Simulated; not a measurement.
This geometry of C2H6NO (10 atoms, charge 1, multiplicity 1) is a first-order saddle point.

These are results of RKS PBE0/6-31G* in the program, not measurements.

```xyz
10
Properties=species:S:1:pos:R:3
C -0.246 1.206 1.086
O 0.042 0.508 -0.172
C 0.055 -0.745 -0.252
N 0.322 -1.395 -1.421
H -0.427 0.483 1.883
H -1.120 1.823 0.881
H 0.630 1.825 1.281
H -0.157 -1.323 0.656
H -0.357 -1.188 -2.157
H 1.257 -1.194 -1.785
```

Which two structures does it join? (They come from a converged band through this point; their orientation in space is the band's.)

No bond is made or broken. The dihedral O2–C3–N4–H10 goes from 0 to -180°. The two ends are copies of one structure, up to a mirror image or an exchange of like atoms.

First end point:

```xyz
10
Properties=species:S:1:pos:R:3
C -0.083 1.179 1.174
O 0.227 0.586 -0.119
C -0.059 -0.632 -0.359
N 0.223 -1.151 -1.517
H -0.564 0.446 1.824
H -0.742 2.023 0.973
H 0.865 1.517 1.591
H -0.541 -1.254 0.397
H 0.001 -2.118 -1.722
H 0.672 -0.598 -2.242
```

Last end point:

```xyz
10
Properties=species:S:1:pos:R:3
C -0.083 1.180 1.173
O 0.226 0.587 -0.120
C -0.059 -0.631 -0.359
N 0.223 -1.151 -1.516
H -0.564 0.446 1.823
H -0.742 2.023 0.973
H 0.865 1.517 1.591
H -0.540 -1.253 0.397
H 0.672 -0.599 -2.242
H 0.002 -2.119 -1.720
```

How far does it lie above each of them?

155.3 kJ/mol above the first and 155.3 kJ/mol above the second. This is the barrier of this one path; another mechanism may lie lower. Limits of this set-up: the dipole of an ion depends on the origin.

Run time: 4.8 min on 1 thread of Arm Neoverse N1, on a shared host, peak memory 0.13 GiB.
